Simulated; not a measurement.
System: chalcopyrite AgGaSe₂. Method: LDA (plane waves, PAW).

Settings: plane-wave cutoff 520 eV, 8×8×8 k mesh, Fermi–Dirac smearing 0.01 eV, no spin polarisation, scalar-relativistic PAW data made under PBE.

Energies at three volumes about the minimum:

| V (Å³/atom) | E − E_lowest (meV/atom) |
|---|---|
| 22.996 | 2.05 |
| 23.465 | 0.00 |
| 23.934 | 1.90 |

**Question.** Fit a parabola by hand: where is the minimum, and what is the bulk modulus?

**Answer.** Slopes: (0.00 − 2.05)/(23.465 − 22.996) = -4.371 and (1.90 − 0.00)/(23.934 − 23.465) = 4.051 meV/Å³. Curvature E″ = 2 × (4.051 − (-4.371))/(23.934 − 22.996) = 17.957 meV/Å⁶. From the middle of the first interval, the slope vanishes at V0 = 23.2305 − (-4.371)/17.957 = 23.474 Å³/atom. B = V0 E″ = 23.474 × 17.957 meV/Å³ × 0.1602 GPa per meV/Å³ = 67.5 GPa. The full Birch–Murnaghan fit to all volumes gives V0 = 23.465 Å³/atom and B0 = 67.4 GPa.

Shape and atoms are relaxed at each volume.

Note: the bulk modulus comes from volumes at which shape and atoms were relaxed.

The program is a quantum-chemistry and plane-wave code.
